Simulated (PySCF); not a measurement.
Bonding in `FC=C(F)F`

C2HF3.
Numbering: `[F:1][CH:2]=[C:3]([F:4])[F:5]` (hydrogens: H6 on C2)

Bond orders from the PBE0/pcSseg-1 density (PySCF). Geometry: GFN2-xTB; no solvent, vibrations or thermal averaging.

Question: Where do the orders between heavy atoms depart from those drawn in the SMILES?

Answer: The largest departure is 0.228, at C2–C3 (drawn double, 1.772).

Question: Give the Mayer order of every bond, beside its length.

Answer: 
```json
{"bond": "F1–C2", "drawn as": "single", "length (Å)": "1.333", "Mayer order": "0.970"}
{"bond": "C2–C3", "drawn as": "double", "length (Å)": "1.323", "Mayer order": "1.772"}
{"bond": "C3–F4", "drawn as": "single", "length (Å)": "1.319", "Mayer order": "1.035"}
{"bond": "C3–F5", "drawn as": "single", "length (Å)": "1.325", "Mayer order": "1.009"}
{"bond": "C2–H6", "drawn as": "single", "length (Å)": "1.078", "Mayer order": "0.958"}
```

Bonds between the same two heavy elements. C–F: lowest F1–C2 (0.970, 1.333 Å), highest C3–F4 (1.035, 1.319 Å).

Question: Sum the orders of all bonds at each heavy atom with more than one neighbour and set the sums beside the valence in the SMILES.

Answer: C2 3.700 (drawn 4), C3 3.816 (drawn 4). Orders between atoms that aren't bonded are not in these sums.

For a closed shell the Mayer order of atoms A and B is Σ (PS)μν (PS)νμ over the basis functions μ on A and ν on B, with P the density and S the overlap matrix.

Cost: the PBE0/pcSseg-1 NMR shielding run behind this (6 atoms in its input) took 4.4 s on one thread (processor not recorded).
